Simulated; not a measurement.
C2H7N, charge -1, doublet, at the geometry of the source list (a state made from the parent by changing its charge; the spin is typed, not shown lowest) (a gas-phase anion, which may not be bound at this level), with bond 8-3 at 1.25 times its length; HF/def2-SV(P) run with an electronic-structure code.

Input for the program:
Input:
```yaml
crystal:
  periodic: [false, false, false]
  atoms:
    - {symbol: C, position_ang: [1.18970000, 0.18650000, 0.13320000]}
    - {symbol: N, position_ang: [-0.00830000, 0.19880000, -0.68070000]}
    - {symbol: C, position_ang: [-1.20580000, -0.08280000, 0.08390000]}
    - {symbol: H, position_ang: [1.35830000, -0.76830000, 0.65570000]}
    - {symbol: H, position_ang: [1.10620000, 0.97390000, 0.88260000]}
    - {symbol: H, position_ang: [2.04980000, 0.39670000, -0.49920000]}
    - {symbol: H, position_ang: [0.08390000, -0.48530000, -1.42740000]}
    - {symbol: H, position_ang: [-1.17267500, -1.29630000, 0.73340000]}
    - {symbol: H, position_ang: [-2.06480000, -0.06590000, -0.58390000]}
    - {symbol: H, position_ang: [-1.32970000, 0.70000000, 0.83240000]}
basis:
  gaussian:
    orbitals: def2-SV_P_.json
hamiltonian:
  xc: hf
total_charge: -1
magnetization: {spin_polarized: true, initial_magnetization: 1}
scf: {lower_state_search: standard}
```
The basis file holds def2-SV(P) in the JSON format of the Basis Set Exchange.

Task: Predict the main parts of the log of this run.

Result: 
```
Functional definition: HF
660 factors; integrals over basis functions are off by at most 7.2e-4 eV
mean field evaluation 1: about -3642.6797 eV, gradient 1.6e1 eV
mean field evaluation 2: about -3642.6802 eV, gradient 1.6e1 eV
mean field evaluation 4: about -3644.4426 eV, gradient 2.4e0 eV
mean field evaluation 8: about -3644.4915 eV, gradient 2.3e-1 eV
mean field evaluation 16: about -3644.1859 eV, gradient 1.3e0 eV
mean field evaluation 32: about -3643.0616 eV, gradient 5.1e0 eV
mean field evaluation 64: about -3644.4988 eV, gradient 1.2e-1 eV
a density is far from that of the atoms, so the factors are made again for it
704 factors; integrals over basis functions are off by at most 7.5e-4 eV
mean field -3644.50184556 eV, -133.9329724922 hartree, gradient 2.0e-5 eV, S^2 0.758051; 0 other end points of the search recorded, 0 dependent functions left out
reference -3644.50184556 eV, -133.9329724922 hartree; 14, 13 occupied and 42, 43 virtual orbitals, 704 factors
Total energy: -3644.50184556 eV, -133.9329724922 hartree
```
